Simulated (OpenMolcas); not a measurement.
**SiH (SMILES [SiH]): a chain of runs**

Aim: a series of 9 runs (ROHF/cc-pVDZ, CASSCF(5,5)/cc-pVDZ, CASPT2(5,5)/cc-pVDZ, CASPT2[IPEA 0](5,5)/cc-pVDZ, SC-NEVPT2(5,5)/cc-pVDZ, PC-NEVPT2(5,5)/cc-pVDZ, MC-PDFT[tPBE](5,5)/cc-pVDZ, MRCI(5,5)/cc-pVDZ, and more) of SiH. 

The calculation is run with OpenMolcas 26.06.

### 1 The structure to begin with

SiH: 2 atoms, total charge 0, spin state doublet. SMILES: `[SiH]`. The Si1–H2 distance was set to 2.275 Å, away from the relaxed value.

### 2 A single-point energy at ROHF/cc-pVDZ (run 1)

step1.inp

```
* HSi Hartree-Fock

&gateway
 baslib=$CurrDir
 coord
 2
 angstrom
 Si       0.000000       0.000000      -0.758240
 H        0.000000       0.000000       1.516560
 basis=cc-pVDZ
 group=NoSym

&seward

&scf
 uhf
 spin=2
 prorbitals=1 1

&rasscf
 fileorb=$Project.UnaOrb
 spin=2
 nactel=1 0 0
 inactive=7
 ras2=1
 outorbitals=Canonical
 orblisting=Nothing
```

The basis set cc-pVDZ is read from a file made from the Basis Set Exchange's data (not shown).

Run with:

```sh
$ export MOLCAS_MEM=1860
$ pymolcas step1.inp > step1.log
```

Log:

```text
--- Start Module: gateway ---
[...]
--- Stop Module: gateway /rc=_RC_ALL_IS_WELL_ ---
[...]
      Basis functions           23
[...]
--- Start Module: scf ---
[...]
       Convergence after  16 Iterations
[...]
::    Total SCF energy                               -289.3698089535
[...]
      Total spin, S                                     0.7006831339
[...]
--- Stop Module: scf /rc=_RC_ALL_IS_WELL_ ---
[...]
--- Start Module: rasscf ---
[...]
      Number of active orbitals                  1
[...]
      Spin quantum number                      0.5
[...]
      Active orbitals                            1
[...]
      Number of CSFs                             1
[...]
      Number of root(s) required                 1
[...]
      Convergence after 10 iterations
[...]
      printout of CI-coefficients larger than  0.05 for root  1
      energy=    -289.358149
      conf/sym  1     Coeff  Weight
             1  u   1.00000 1.00000
      Natural orbitals and occupation numbers for root  1
      sym 1:   1.000000
      ************************************************************************************************************************
      *                                                    Final results                                                     *
[...]
::    RASSCF root number  1 Total energy:   -289.35814889
[...]
      Total electronic charge=   15.000000
      Total            charge=   -0.000000
[...]
      Dipole Moment (debye):
      Origin of the operator (angstrom)=    0.0000    0.0000   -0.6791
                   X= -7.3498E-12               Y= -6.8728E-12               Z= -2.1806E+00           Total=  2.1806E+00
      Quadrupole Moment (debye*angstrom):
[...]
--- Stop Module: rasscf /rc=_RC_ALL_IS_WELL_ ---
[...]
```

It took 6.9 s on 1 thread of AMD EPYC 7R43 (Zen 3), shared host; peak memory 0.36 GiB.

### 3 A single-point energy at CASSCF(5,5)/cc-pVDZ (run 2)

step2.inp

```
&gateway
  baslib=$CurrDir
  coord
  2
  angstrom
  Si       0.000000       0.000000      -0.758240
  H        0.000000       0.000000       1.516560
  basis=cc-pVDZ
  group=NoSym

&seward

&rasscf
  fileorb=$CurrDir/step1.RasOrb
  spin=2
  nactel=5 0 0
  inactive=5
  ras2=5
  orblisting=Nothing
  orbappear=Compact
```

The basis set cc-pVDZ is read from a file made from the Basis Set Exchange's data (not shown).

Run with:

```sh
$ export MOLCAS_MEM=1860
$ pymolcas step2.inp > step2.log
```

Log:

```text
--- Start Module: gateway ---
[...]
--- Stop Module: gateway /rc=_RC_ALL_IS_WELL_ ---
--- Start Module: seward ---
[...]
      Basis functions           23
--- Stop Module: seward /rc=_RC_ALL_IS_WELL_ ---
[...]
--- Start Module: rasscf ---
[...]
      Number of active orbitals                  5
[...]
      Spin quantum number                      0.5
[...]
      Active orbitals                            5
[...]
      Number of CSFs                            75
[...]
      Number of root(s) required                 1
[...]
      Convergence after 11 iterations
[...]
      printout of CI-coefficients larger than  0.05 for root  1
      energy=    -289.409141
      conf/sym  11111     Coeff  Weight
             1  22u00  -0.94995 0.90241
             7  2ud0u   0.07783 0.00606
            33  20u02  -0.24399 0.05953
            34  udu20  -0.09437 0.00891
            38  02u20  -0.11585 0.01342
      Natural orbitals and occupation numbers for root  1
      sym 1:   1.955401   1.855502   1.000000   0.051528   0.137569
      ************************************************************************************************************************
      *                                                    Final results                                                     *
[...]
::    RASSCF root number  1 Total energy:   -289.40914101
[...]
      Total electronic charge=   15.000000
      Total            charge=   -0.000000
[...]
      Dipole Moment (debye):
      Origin of the operator (angstrom)=    0.0000    0.0000   -0.6791
                   X=  5.3097E-13               Y= -1.2302E-13               Z= -1.2850E+00           Total=  1.2850E+00
      Quadrupole Moment (debye*angstrom):
[...]
--- Stop Module: rasscf /rc=_RC_ALL_IS_WELL_ ---
[...]
```

Run time: 4.8 s. Hardware: 1 thread of AMD EPYC 7R43 (Zen 3), shared host; peak memory 0.37 GiB.

Runs 3 to 7 aren't shown in full; the table further down has their settings and results.

### 4 The energy at MRCI(5,5)/cc-pVDZ (run 8)

step8.inp

```
* HSi MRCI
&GATEWAY
BasLib=$CurrDir
Coord
2
angstrom
Si       0.000000       0.000000      -0.758240
H        0.000000       0.000000       1.516560
Basis=cc-pVDZ
Group=NoSym
&SEWARD
&RASSCF
FileOrb=$CurrDir/step2.RasOrb
Spin=2
Nactel=5 0 0
Inactive=5
Ras2=5
OrbListing=Nothing
OrbAppear=Compact
&MOTRA
LumOrb
Frozen=5
&GUGA
Electrons=5
Spin=2
Inactive=0
Active=5
CIAll=1
&MRCI
SDCI
```

The basis set cc-pVDZ is read from a file made from the Basis Set Exchange's data (not shown).

Run with:

```sh
$ export MOLCAS_MEM=1860
$ pymolcas step8.inp > step8.log
```

Log:

```text
--- Start Module: gateway ---
[...]
--- Stop Module: gateway /rc=_RC_ALL_IS_WELL_ ---
[...]
      Basis functions           23
[...]
      Number of active orbitals                  5
[...]
      Spin quantum number                      0.5
[...]
      Active orbitals                            5
[...]
      Number of CSFs                            75
[...]
      Number of root(s) required                 1
[...]
      Convergence after  4 iterations
[...]
      printout of CI-coefficients larger than  0.05 for root  1
      energy=    -289.409141
      conf/sym  11111     Coeff  Weight
             1  22u00  -0.94995 0.90241
             7  2ud0u   0.07783 0.00606
            33  20u02  -0.24399 0.05953
            34  udu20  -0.09437 0.00891
            38  02u20  -0.11585 0.01342
      Natural orbitals and occupation numbers for root  1
      sym 1:   1.955401   1.855503   1.000000   0.051528   0.137568
      ************************************************************************************************************************
      *                                                    Final results                                                     *
[...]
::    RASSCF root number  1 Total energy:   -289.40914101
[...]
      Dipole Moment (debye):
      Origin of the operator (angstrom)=    0.0000    0.0000   -0.6791
                   X=  5.0371E-13               Y= -1.3284E-13               Z= -1.2850E+00           Total=  1.2850E+00
      Quadrupole Moment (debye*angstrom):
[...]
      *** WARNING: Default frozen orbitals is overwritten by user input.
      *** Default values:   2
[...]
--- Start Module: guga ---
[...]
--- Stop Module: guga /rc=_RC_ALL_IS_WELL_ ---
--- Start Module: mrci ---
[...]
       (But an ACPF correction will be computed)
       USE THE DEFAULT ACPF G-VALUE GFAC=  0.40000000000000002
[...]
                      CI ENERGY:  -289.46531906
[...]
                ACPF CORRECTION:    -0.00163560
[...]
      Total electronic charge=   15.000000
      Total            charge=   -0.000000
[...]
     ACPF CORRECTION:     -0.00163560
[...]
  CI State   1     Total energy:   -289.46531906     QDav:     -0.00277996     QACPF:     -0.00163560
[...]
--- Stop Module: mrci /rc=_RC_ALL_IS_WELL_ ---
[...]
```

Run time: 5.4 s. Hardware: 1 thread of AMD EPYC 7R43 (Zen 3), shared host; peak memory 0.36 GiB.

### 5 A single-point energy at MRACPF(5,5)/cc-pVDZ (run 9)

step9.inp

```
* HSi MR-ACPF

&GATEWAY
 BasLib=$CurrDir
 Coord
 2
 angstrom
 Si       0.000000       0.000000      -0.758240
 H        0.000000       0.000000       1.516560
 Basis=cc-pVDZ
 Group=NoSym

&SEWARD

&RASSCF
 FileOrb=$CurrDir/step2.RasOrb
 Spin=2
 Nactel=5 0 0
 Inactive=5
 Ras2=5
 OrbListing=Nothing
 OrbAppear=Compact

&MOTRA
 LumOrb
 Frozen=5

&GUGA
 Electrons=5
 Spin=2
 Inactive=0
 Active=5
 CIAll=1

&MRCI
 ACPF
```

The basis set cc-pVDZ is read from a file made from the Basis Set Exchange's data (not shown).

Run with:

```sh
$ export MOLCAS_MEM=1860
$ pymolcas step9.inp > step9.log
```

Log:

```text
--- Start Module: gateway ---
[...]
--- Stop Module: gateway /rc=_RC_ALL_IS_WELL_ ---
[...]
      Basis functions           23
[...]
      Number of active orbitals                  5
[...]
      Spin quantum number                      0.5
[...]
      Active orbitals                            5
[...]
      Number of CSFs                            75
[...]
      Number of root(s) required                 1
[...]
      Convergence after  4 iterations
[...]
      printout of CI-coefficients larger than  0.05 for root  1
      energy=    -289.409141
      conf/sym  11111     Coeff  Weight
             1  22u00  -0.94995 0.90241
             7  2ud0u   0.07783 0.00606
            33  20u02  -0.24399 0.05953
            34  udu20  -0.09437 0.00891
            38  02u20  -0.11585 0.01342
      Natural orbitals and occupation numbers for root  1
      sym 1:   1.955401   1.855503   1.000000   0.051528   0.137568
      ************************************************************************************************************************
      *                                                    Final results                                                     *
[...]
::    RASSCF root number  1 Total energy:   -289.40914101
[...]
      Dipole Moment (debye):
      Origin of the operator (angstrom)=    0.0000    0.0000   -0.6791
                   X=  5.0371E-13               Y= -1.3284E-13               Z= -1.2850E+00           Total=  1.2850E+00
      Quadrupole Moment (debye*angstrom):
[...]
      *** WARNING: Default frozen orbitals is overwritten by user input.
      *** Default values:   2
[...]
--- Start Module: guga ---
[...]
--- Stop Module: guga /rc=_RC_ALL_IS_WELL_ ---
--- Start Module: mrci ---
[...]
       USE THE DEFAULT ACPF G-VALUE GFAC=  0.40000000000000002
[...]
    MR ACPF CALCULATION.
[...]
            REFERENCE CI ENERGY:  -289.40914101
[...]
        ACPF CORRELATION ENERGY:    -0.05786758
                    ACPF ENERGY:  -289.46700859
[...]
      Total electronic charge=   15.000000
      Total            charge=   -0.000000
[...]
  ACPF State   1     Total energy:   -289.46700859
[...]
--- Stop Module: mrci /rc=_RC_ALL_IS_WELL_ ---
[...]
```

Wall time 5.4 s (1 thread of AMD EPYC 7R43 (Zen 3), shared host); peak memory 0.36 GiB.

### 6 Overview of the runs

```tsv
run	level	active rule	inactive	energy (Eh)	dipole moment (D) of the reference	wall time
1	ROHF/cc-pVDZ	–	–	-289.358149	2.18	6.9 s
2	CASSCF(5,5)/cc-pVDZ	full valence	5	-289.409141	1.28	4.8 s
3	CASPT2(5,5)/cc-pVDZ	full valence	5	-289.450591	1.28	4.5 s
4	CASPT2[IPEA 0](5,5)/cc-pVDZ	full valence	5	-289.455251	1.28	4.5 s
5	SC-NEVPT2(5,5)/cc-pVDZ	full valence	5	-289.450082	1.28	4.5 s
6	PC-NEVPT2(5,5)/cc-pVDZ	full valence	5	-289.450517	1.28	4.5 s
7	MC-PDFT[tPBE](5,5)/cc-pVDZ	full valence	5	-289.772418	1.28	5.1 s
8	MRCI(5,5)/cc-pVDZ	full valence	5	-289.465319	1.28	5.4 s
9	MRACPF(5,5)/cc-pVDZ	full valence	5	-289.467009	1.28	5.4 s
```

### 7 What came out

```
                                                  quantity          value
                  run 9, MRACPF(5,5)/cc-pVDZ: total energy  -289.46701 Eh
run 9, MRACPF(5,5)/cc-pVDZ: dipole moment (CASSCF density)         1.28 D
```

What this shows: Below the ROHF energy at the same shape and in the same basis (cc-pVDZ): CASSCF(5,5) -51.0 mEh; CASPT2(5,5) -92.4 mEh; CASPT2[IPEA 0](5,5) -97.1 mEh; SC-NEVPT2(5,5) -91.9 mEh; PC-NEVPT2(5,5) -92.4 mEh; MRCI(5,5) -107.2 mEh. Active-space methods hold only the correlation inside their space unless a perturbation or CI step follows. All runs together took 46 s, the longest 6.9 s.
